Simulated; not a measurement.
The input, for the program:

```yaml
crystal:
  periodic: [false, false, false]
  atoms:
    - {symbol: Si, position_ang: [0.000000, 0.000000, 0.000000]}
    - {symbol: H, position_ang: [0.000000, 0.000000, 2.442000]}
basis:
  gaussian: {orbitals: "6-31G*"}
total_charge: -1
correlation: {active_space: {window: {electrons: 2, orbitals: 2}, states: [{multiplicity: 1, irrep: T2g, weights: [1]}]}}
```

```sh
$ dft run in.yaml --threads 1 --pin off --events-out ev --progress --plain --max-ram 2393MiB
```

(1) What does the program do with this input?

## Answers

(1) Stopped by an error. The input was made wrong on purpose (irrep not in the group), so the run isn't a sound calculation of what was asked.
```
317 factors; integrals over basis functions are off by at most 7.0e-8 eV
mean field evaluation 1: about -7871.8357 eV, gradient 9.1e0 eV
mean field evaluation 2: about -7871.8364 eV, gradient 9.1e0 eV
mean field evaluation 4: about -7872.4505 eV, gradient 7.6e-1 eV
mean field evaluation 8: about -7872.4542 eV, gradient 2.7e-4 eV
mean field evaluation 16: about -7872.4542 eV, gradient 2.7e-6 eV
mean field -7872.45419428 eV, -289.3073554987 hartree, gradient 2.3e-6 eV, S^2 0.000000; 2 other end points of the search recorded, 0 dependent functions left out
reference -7872.45419428 eV, -289.3073554987 hartree; 8, 8 occupied and 13, 13 virtual orbitals, 317 factors
Error: the irrep T2g is not accepted for these orbitals, which take A1, B1, B2, A2, or 1 to 4
```

The run behind this (2 atoms in its input) lasted 0.15 s of wall time on one thread of Arm Neoverse V1. The host was shared, so the time is rough. The program was a development build.
